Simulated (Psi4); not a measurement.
# P3H3 (SMILES [pH]1[pH][pH]1) at TPSSh/aug-cc-pVDZ

Aim: the vertical singlet–triplet gap of P3H3 at TPSSh/aug-cc-pVDZ, from 2 runs. 

Program for the calculation: Psi4 1.11.

2 further runs of the same task are left out: 1 that didn't finish, 1 set aside as unsound or not needed.

### 1 The system as given

The species is P3H3 (6 atoms), meant as a singlet with charge 0. As SMILES, `[pH]1[pH][pH]1`. The coordinates come from a GFN2-xTB relaxation.

Bond lengths: P1–P2 2.194 Å, P1–P3 2.194 Å, P2–P3 2.194 Å, P1–H4 1.401 Å, P2–H5 1.401 Å, P3–H6 1.401 Å. Angles: P1–P2–P3 60.0°, P2–P1–P3 60.0°, P1–P3–P2 60.0°, P1–P2–H5 97.5°, P3–P2–H5 97.5°, P2–P1–H4 97.5°, P3–P1–H4 97.5°, P1–P3–H6 97.4°, P2–P3–H6 97.5°.

### 2 A single-point energy at TPSSh/aug-cc-pVDZ

Input file h3p3.xyz:

```xyz
6
H3P3
P     -0.883160    -1.010910    -0.530650
P      1.264940    -0.613230    -0.328840
P     -0.065040    -0.357260     1.397420
H     -1.258410     0.252050    -1.006560
H      1.246420     0.715670    -0.771860
H     -0.304750     1.013670     1.240500
```

Input file job.py:

```python
import psi4

psi4.set_memory(1600000000)
psi4.set_num_threads(1)
psi4.set_output_file('h3p3.out', False)

with open('h3p3.xyz') as f:
    atoms = ''.join(f.readlines()[2:])
mol = psi4.geometry('0 1\n' + atoms + 'symmetry c1')

psi4.set_options({
    'reference': 'rks',
    'puream': True,
    'e_convergence': 1e-09,
    'd_convergence': 1e-08,
    'scf_type': 'pk',
    'dft_radial_points': 99,
    'dft_spherical_points': 590,
})

e, wfn = psi4.energy("tpssh/aug-cc-pVDZ", molecule=mol, return_wfn=True)
psi4.oeprop(wfn, "LOWDIN_CHARGES", "WIBERG_LOWDIN_INDICES", "MULLIKEN_CHARGES")
print(f'tpssh/aug-cc-pVDZ energy: {e:.10f} Eh')
```

On the command line:

```sh
python job.py
```

h3p3.out:

```text
[...]
  Running in c1 symmetry.
[...]
  Nuclear repulsion =  197.727106460152783
[...]
  Multiplicity = 1
[...]
  Nalpha       = 24
  Nbeta        = 24
[...]
    Number of basis functions: 108
[...]
   @RKS iter   1: -1025.82859549610112    2.06565e-03   3.30434e-03 ADIIS/DIIS
[...]
   @RKS iter  10: -1025.91980046696881   -3.86535e-12   1.03555e-09 DIIS
[...]
    Orbital Energies [Eh]
    ---------------------
    Doubly Occupied:
       1A    -76.964909     2A    -76.964891     3A    -76.964888
       4A     -6.506208     5A     -6.506156     6A     -6.506148
       7A     -4.657166     8A     -4.656823     9A     -4.656813
      10A     -4.654712    11A     -4.654702    12A     -4.654544
      13A     -4.652310    14A     -4.652186    15A     -4.652177
      16A     -0.732246    17A     -0.553909    18A     -0.553852
      19A     -0.437186    20A     -0.322416    21A     -0.322375
      22A     -0.308122    23A     -0.251555    24A     -0.251501
[...]
  @RKS Final Energy: -1025.91980046696881
   => Energetics <=
    Nuclear Repulsion Energy =            197.7271064601527826
    One-Electron Energy =               -1811.6100381306628151
    Two-Electron Energy =                 651.9966124383618080
    DFT Exchange-Correlation Energy =     -64.0334812348206555
    Empirical Dispersion Energy =           0.0000000000000000
    VV10 Nonlocal Energy =                  0.0000000000000000
    Total Energy =                      -1025.9198004669688089
[...]
 Multipole Moments:
 ------------------------------------------------------------------------------------
     Multipole            Electronic (a.u.)      Nuclear  (a.u.)        Total (a.u.)
 ------------------------------------------------------------------------------------
 L = 1.  Multiply by 2.5417464519 to convert [e a0] to [Debye]
 Dipole X            :          0.4912539           -0.5935209           -0.1022669
 Dipole Y            :         -3.0720314            3.7128221            0.6407907
 Dipole Z            :          0.8342730           -1.0079867           -0.1737137
 Magnitude           :                                                    0.6717497
[...]
  Mulliken Charges: (a.u.)
   Center  Symbol    Alpha    Beta     Spin     Total
       1     P     7.74273  7.74273  0.00000 -0.48546
       2     P     7.74265  7.74265  0.00000 -0.48531
       3     P     7.74273  7.74273  0.00000 -0.48545
       4     H     0.25734  0.25734  0.00000  0.48532
       5     H     0.25739  0.25739  0.00000  0.48523
       6     H     0.25716  0.25716  0.00000  0.48568
   Total alpha = 24.00000, Total beta = 24.00000, Total charge = -0.00000
  Lowdin Charges: (a.u.)
   Center  Symbol    Alpha    Beta     Spin     Total
[...]
```

The script printed:

```text
tpssh/aug-cc-pVDZ energy: -1025.9198004670 Eh
```

Wall time 40 s (1 thread of Intel Xeon 6975P-C (Granite Rapids), shared host); peak memory 0.67 GiB.

### 3 The triplet: energy and forces at UTPSSh/aug-cc-pVDZ

Input file calc.in:

```
memory 1600 mb

molecule {
  0 3
  P     -0.883160    -1.010910    -0.530650
  P      1.264940    -0.613230    -0.328840
  P     -0.065040    -0.357260     1.397420
  H     -1.258410     0.252050    -1.006560
  H      1.246420     0.715670    -0.771860
  H     -0.304750     1.013670     1.240500
  symmetry c1
}

set globals {
  basis aug-cc-pVDZ
  reference uks
  puream true
  e_convergence 1e-09
  d_convergence 1e-08
  scf_type pk
  dft_radial_points 99
  dft_spherical_points 590
  maxiter 200
}

e, wfn = gradient('tpssh', return_wfn=True)
oeprop(wfn, 'WIBERG_LOWDIN_INDICES', 'DIPOLE', 'MAYER_INDICES')
```

On the command line:

```sh
psi4 -i calc.in -o calc.out -n 1
```

calc.out (excerpt; [...] marks lines left out):

```text
[...]
  Running in c1 symmetry.
[...]
  Nuclear repulsion =  197.727106460152783
[...]
  Multiplicity = 3
[...]
  Nalpha       = 25
  Nbeta        = 23
[...]
    Number of basis functions: 108
[...]
   @UKS iter   1: -1025.65271380298850    1.77947e-01   3.42152e-03 ADIIS/DIIS
[...]
   @UKS iter  32: -1025.75592491896464   -6.13909e-12   3.09352e-09 DIIS
[...]
   @S^2 Observed:                2.016277053E+00
[...]
  @UKS Final Energy: -1025.75592491896464
   => Energetics <=
    Nuclear Repulsion Energy =            197.7271064601527826
    One-Electron Energy =               -1811.1778516947983917
    Two-Electron Energy =                 651.7360353331050646
    DFT Exchange-Correlation Energy =     -64.0412150174240367
    Empirical Dispersion Energy =           0.0000000000000000
    VV10 Nonlocal Energy =                  0.0000000000000000
    Total Energy =                      -1025.7559249189646380
[...]
  -Total Gradient:
     Atom            X                  Y                   Z
    ------   -----------------  -----------------  -----------------
       1        0.028017861659     0.002291273739     0.021600997305
       2       -0.069385928396     0.018808237898     0.038846060841
       3        0.021067098239     0.001715866917    -0.079838416565
       4        0.011048459754    -0.003688515493     0.009230037061
       5       -0.000532428634    -0.008446900949     0.011784408240
       6        0.009787432331    -0.010681279335    -0.001622179041
[...]
 Multipole Moments:
 ------------------------------------------------------------------------------------
     Multipole            Electronic (a.u.)      Nuclear  (a.u.)        Total (a.u.)
 ------------------------------------------------------------------------------------
 L = 1.  Multiply by 2.5417464519 to convert [e a0] to [Debye]
 Dipole X            :          0.3117936           -0.5935209           -0.2817273
 Dipole Y            :         -3.2275239            3.7128221            0.4852982
 Dipole Z            :          0.7134021           -1.0079867           -0.2945846
 Magnitude           :                                                    0.6337702
[...]
```

It took 3.5 min on 1 thread of Intel Xeon 6975P-C (Granite Rapids), shared host; peak memory 0.68 GiB.

### 4 Results

At TPSSh/aug-cc-pVDZ:

| quantity | value |
| --- | --- |
| singlet: total energy | -1025.91980 Eh |
| singlet: dipole moment | 1.71 D |
| singlet: HOMO energy | -6.84 eV |
| singlet: LUMO energy | -1.37 eV |
| singlet: HOMO–LUMO gap | 5.47 eV |
| triplet: total energy | -1025.75592 Eh |
| triplet: dipole moment | 1.61 D |
| triplet: HOMO energy (highest over α and β) | -2.51 eV |
| triplet: ⟨S²⟩ | 2.016 |
| triplet: largest force on an atom | 4.247 eV/Å |
| vertical energy of the triplet above the singlet | 4.459 eV |

At this shape the triplet lies 4.46 eV (103 kcal/mol) above the singlet.
